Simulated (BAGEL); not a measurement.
# C4H3S− (SMILES C#C/C=C/[S-]): HF/6-31G(d) (density fitting with qzvpp-jkfit, spherical functions)

Aim: the energy change on altering one bond length of C4H3S− at HF/6-31G* (density fitting with qzvpp-jkfit, spherical functions), from 2 runs. 

The calculation is run with BAGEL 1.2.2.

1 further run of the same task is left out (set aside as unsound or not needed). Runs told in other sessions of the task aren't counted.

## (1) Starting point

The species is C4H3S− (8 atoms), meant as a singlet with charge -1. SMILES: `C#C/C=C/[S-]`. The coordinates come from a GFN2-xTB relaxation.

Bond lengths: C1–C2 1.208 Å, C2–C3 1.395 Å, C3–C4 1.358 Å, C4–S5 1.692 Å, C1–H6 1.050 Å, C3–H7 1.084 Å, C4–H8 1.092 Å. Angles: C1–C2–C3 178.8°, C2–C3–C4 123.1°, C3–C4–S5 126.1°, C2–C1–H6 177.9°, C2–C3–H7 117.2°, C4–C3–H7 119.8°, C3–C4–H8 118.1°, S5–C4–H8 115.8°.

## (2) The energy at HF/6-31G(d) (density fitting with qzvpp-jkfit, spherical functions)

input.json

```json
{ "bagel": [

{
  "title": "molecule",
  "basis": "6-31gs.json",
  "df_basis": "qzvpp-jkfit",
  "angstrom": true,
  "geometry": [
    { "atom": "C", "xyz": [      -0.507730,       0.863020,       1.935300 ] },
    { "atom": "C", "xyz": [      -0.007200,       0.432730,       0.923440 ] },
    { "atom": "C", "xyz": [       0.588850,      -0.040720,      -0.245210 ] },
    { "atom": "C", "xyz": [      -0.114170,      -0.609280,      -1.258350 ] },
    { "atom": "S", "xyz": [       0.529470,      -1.209480,      -2.703730 ] },
    { "atom": "H", "xyz": [      -0.957400,       1.202860,       2.821630 ] },
    { "atom": "H", "xyz": [       1.665360,       0.059110,      -0.327060 ] },
    { "atom": "H", "xyz": [      -1.197170,      -0.698240,      -1.146020 ] }
  ]
},

{ "title": "hf", "charge": -1 },

{ "title": "print", "file": "orbitals.molden", "orbitals": true }

]}
```

The basis set 6-31G* is read from a file made from the Basis Set Exchange's data (not shown).

Launch:

```sh
$ BAGEL_NUM_THREADS=1 BAGEL input.json > input.out
```

Standard output:

```text
* using 1 threads per process

  ===============================================================
  ===============================================================

  *** Geometry ***

  { "atom" : "C", "xyz" : [     -0.959471,      1.630871,      3.657187 ] },
  { "atom" : "C", "xyz" : [     -0.013606,      0.817741,      1.745049 ] },
  { "atom" : "C", "xyz" : [      1.112765,     -0.076950,     -0.463380 ] },
  { "atom" : "C", "xyz" : [     -0.215750,     -1.151372,     -2.377937 ] },
  { "atom" : "S", "xyz" : [      1.000553,     -2.285586,     -5.109309 ] },
  { "atom" : "H", "xyz" : [     -1.809224,      2.273076,      5.332108 ] },
  { "atom" : "H", "xyz" : [      3.147074,      0.111702,     -0.618054 ] },
  { "atom" : "H", "xyz" : [     -2.262323,     -1.319482,     -2.165664 ] },

  Number of auxiliary basis functions:      482

  Since a DF basis is specified, we compute 2- and 3-index integrals:
    o Being stored without compression. Storage requirement is 0.025 GB

  Number of basis functions:       80
  Number of electrons      :       43

    * METHOD: MOLECULE                             0.21

  *** RHF ***

  === Nuclear Repulsion ===
   162.8020644377

      * DIIS with orbital gradients will be used.

  === RHF iteration (6-31gs.json) ===
      0       -550.54738690          0.01319778           0.06
      1       -550.65196517          0.00462043           0.06
      2       -550.66138874          0.00183809           0.06
      3       -550.66300308          0.00076839           0.05
      4       -550.66331164          0.00013951           0.05
      5       -550.66334429          0.00005366           0.05
      6       -550.66334916          0.00002731           0.05
      7       -550.66335012          0.00000946           0.05
      8       -550.66335026          0.00000508           0.05
      9       -550.66335030          0.00000290           0.05
     10       -550.66335032          0.00000141           0.05
     11       -550.66335032          0.00000059           0.06
     12       -550.66335032          0.00000021           0.05
     13       -550.66335032          0.00000011           0.05
     14       -550.66335032          0.00000005           0.05
     15       -550.66335032          0.00000002           0.05
     16       -550.66335032          0.00000001           0.05
     17       -550.66335032          0.00000001           0.05
    * SCF iteration converged.

    * Permanent dipole moment:
           (    0.509511,    -0.693769,    -1.644714) a.u.

    * METHOD: HF                                   1.06

    * METHOD: PRINT                                0.01

  ===============================================================
```

Run time: 1.5 s. Hardware: 1 thread of Arm Neoverse V2, shared host; peak memory 0.11 GiB.

## (3) The distorted shape at the same level

hf.json

```json
{ "bagel" : [

{
  "title" : "molecule",
  "basis" : "6-31gs.json",
  "df_basis" : "qzvpp-jkfit",
  "angstrom" : true,
  "geometry" : [
    { "atom" : "C", "xyz" : [   -0.805737,    1.099731,    2.519590 ] },
    { "atom" : "C", "xyz" : [   -0.305207,    0.669441,    1.507730 ] },
    { "atom" : "C", "xyz" : [    0.588850,   -0.040720,   -0.245210 ] },
    { "atom" : "C", "xyz" : [   -0.114170,   -0.609280,   -1.258350 ] },
    { "atom" : "S", "xyz" : [    0.529470,   -1.209480,   -2.703730 ] },
    { "atom" : "H", "xyz" : [   -1.255407,    1.439571,    3.405920 ] },
    { "atom" : "H", "xyz" : [    1.665360,    0.059110,   -0.327060 ] },
    { "atom" : "H", "xyz" : [   -1.197170,   -0.698240,   -1.146020 ] }
  ]
},
{
  "title" : "hf",
  "charge" : -1
},
{
  "title" : "print",
  "file" : "orbitals.molden",
  "orbitals" : true
}

]}
```

The basis set 6-31G* is read from a file made from the Basis Set Exchange's data (not shown).

Launch:

```sh
$ BAGEL_NUM_THREADS=1 BAGEL hf.json > hf.out
```

Standard output:

```text
* using 1 threads per process

  ===============================================================
  ===============================================================

  *** Geometry ***

  { "atom" : "C", "xyz" : [     -1.522622,      2.078190,      4.761335 ] },
  { "atom" : "C", "xyz" : [     -0.576758,      1.265060,      2.849197 ] },
  { "atom" : "C", "xyz" : [      1.112765,     -0.076950,     -0.463380 ] },
  { "atom" : "C", "xyz" : [     -0.215750,     -1.151372,     -2.377937 ] },
  { "atom" : "S", "xyz" : [      1.000553,     -2.285586,     -5.109309 ] },
  { "atom" : "H", "xyz" : [     -2.372375,      2.720395,      6.436256 ] },
  { "atom" : "H", "xyz" : [      3.147074,      0.111702,     -0.618054 ] },
  { "atom" : "H", "xyz" : [     -2.262323,     -1.319482,     -2.165664 ] },

  Number of auxiliary basis functions:      482

  Since a DF basis is specified, we compute 2- and 3-index integrals:
    o Being stored without compression. Storage requirement is 0.025 GB

  Number of basis functions:       80
  Number of electrons      :       43

    * METHOD: MOLECULE                             0.20

  *** RHF ***

  === Nuclear Repulsion ===
   150.0564044395

      * DIIS with orbital gradients will be used.

  === RHF iteration (6-31gs.json) ===
      0       -550.43391120          0.01310940           0.05
      1       -550.53736385          0.00464514           0.05
      2       -550.54886823          0.00175646           0.05
      3       -550.55114095          0.00072766           0.05
      4       -550.55148255          0.00020457           0.05
      5       -550.55154926          0.00010855           0.05
      6       -550.55156000          0.00005658           0.05
      7       -550.55156374          0.00001265           0.05
      8       -550.55156401          0.00000476           0.05
      9       -550.55156404          0.00000267           0.05
     10       -550.55156405          0.00000123           0.05
     11       -550.55156405          0.00000066           0.08
     12       -550.55156405          0.00000035           0.05
     13       -550.55156405          0.00000016           0.05
     14       -550.55156405          0.00000006           0.05
     15       -550.55156405          0.00000003           0.05
     16       -550.55156405          0.00000001           0.05
     17       -550.55156405          0.00000001           0.05
    * SCF iteration converged.

    * Permanent dipole moment:
           (    0.426504,    -0.592471,    -1.395040) a.u.

    * METHOD: HF                                   1.08

    * METHOD: PRINT                                0.01

  ===============================================================
```

Wall time 1.6 s (1 thread of Arm Neoverse V2, shared host); peak memory 0.11 GiB.

## (4) Summary of results

Level: HF/6-31G* (density fitting with qzvpp-jkfit, spherical functions).

| quantity | value |
| --- | --- |
| first shape: total energy | -550.66335 Eh |
| first shape: HOMO energy | -2.20 eV |
| first shape: LUMO energy | 8.27 eV |
| first shape: HOMO–LUMO gap (to an unbound level, set by the basis) | 10.47 eV |
| distorted shape: total energy | -550.55156 Eh |
| distorted shape: HOMO energy | -2.89 eV |
| distorted shape: LUMO energy | 8.11 eV |
| distorted shape: HOMO–LUMO gap (to an unbound level, set by the basis) | 10.99 eV |
| energy change with the C2–C3 bond stretched from 1.395 to 2.092 Å | 3.042 eV |

**Reading.** With the C2–C3 bond stretched from 1.395 to 2.092 Å the energy rises by 3.04 eV (293 kJ/mol). The first shape isn't relaxed at this level, so the change isn't measured from a minimum.
